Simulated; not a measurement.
Relaxed structures of C₃H₅N, closed shell (PBE0-D4/def2-TZVP; forces vanish, vibrations not checked; lower isomers may exist, and structures with a doubtful reference or unclear bonds are left out; Å). Basis: def2-TZVPP; cores frozen in the correlated methods.

(1) Rank them by CCSD(T) energy, lowest first, and give each one's height above the lowest. Links in brackets join atoms within 1.22 times the sum of their covalent radii (1.1 for two metals). (To be estimated.)
A.
C₃H₅N ([CH3][N]1[C][CH2]1)
```
9
angstrom
C -1.0404 0.4645 -0.4291
N 0.1019 -0.1042 0.2140
C 1.0010 -1.1996 0.2067
C 0.9500 0.0536 1.1505
H -0.8196 0.6549 -1.4815
H -1.2876 1.4003 0.0737
H -1.8850 -0.2251 -0.3673
H 1.7546 -1.2377 -0.5755
H 0.6461 -2.1553 0.5832
```
B.
C₃H₅N ([CH2][NH]1[CH][CH]1)
```
9
angstrom
C -1.0855 0.2076 -0.2602
N -0.3686 -0.6214 0.5879
C 0.9880 -0.9939 0.1312
C 0.9173 -0.1148 1.1233
H -0.8752 -1.2968 1.1444
H -0.5215 1.0196 -0.6889
H -2.1578 0.2345 -0.1439
H 1.3094 -1.0656 -0.9060
H 1.1680 0.9220 1.3377
```
C.
C₃H₅N (C=CN=C)
```
9
angstrom
C -1.1946 0.4040 -0.4022
N -0.2987 0.3986 0.4918
C 0.9363 -0.1551 0.1637
C 1.9284 -0.1975 1.0462
H -1.0387 -0.0043 -1.4098
H -2.1699 0.8300 -0.1764
H 2.8873 -0.6281 0.7886
H 1.0636 -0.5551 -0.8468
H 1.7891 0.2021 2.0435
```
D.
C₃H₅N (CN1C=C1)
```
9
angstrom
C -1.0188 0.4481 -0.3703
N -0.2992 -0.4225 0.5572
C 0.9687 -0.9671 0.0019
C 1.1024 0.0058 0.8114
H -0.3566 0.9539 -1.0878
H -1.5646 1.2043 0.2007
H -1.7505 -0.1471 -0.9236
H 1.2889 -1.7779 -0.6265
H 1.6298 0.7024 1.4370
```

The T1 diagnostic stays at or below 0.020. The restricted Hartree–Fock reference is unstable towards an unrestricted one at one or more of these structures.

Results:

(1) Computed: C (0.0 kJ/mol), A (203.7 kJ/mol), D (244.2 kJ/mol), B (451.0 kJ/mol). Heights count from the lowest.

For scale, one of the runs: CCSD(T)/def2-TZVPP, 194 basis functions, launched by `dft run in.yaml --threads 2 --pin off --events-out ev --progress --plain --max-ram 4352MiB`. The run took 69 s on 2 CPU threads of an Arm Neoverse V2 (shared host), with 2.4 GiB of host memory at its peak.
